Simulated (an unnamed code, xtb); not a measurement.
System: sulfur dioxide, SO2, net charge 0, singlet state. SMILES: O=S=O

Atoms: S1, O2, O3. Bonds: S1-O2, S1-O3.

Optimised bond lengths (Å) and angles (degrees) at several levels: GFN-FF with xtb; GFN1-xTB with xtb; HF/def2-TZVP with the unnamed code; PBE/def2-TZVP with the unnamed code; PBE0/def2-TZVP with the unnamed code; wB97X-V/def2-TZVP with the unnamed code; MP2/def2-TZVP with the unnamed code.

```
coordinate  GFN-FF  GFN1-xTB  HF/def2-TZVP  PBE/def2-TZVP  PBE0/def2-TZVP  wB97X-V/def2-TZVP  MP2/def2-TZVP
----------  ------  --------  ------------  -------------  --------------  -----------------  -------------
S1-O2        1.457     1.438         1.395          1.457           1.431              1.429          1.449
O2-S1-O3     104.7     119.0         118.8          119.0           118.9              118.8          119.5
```
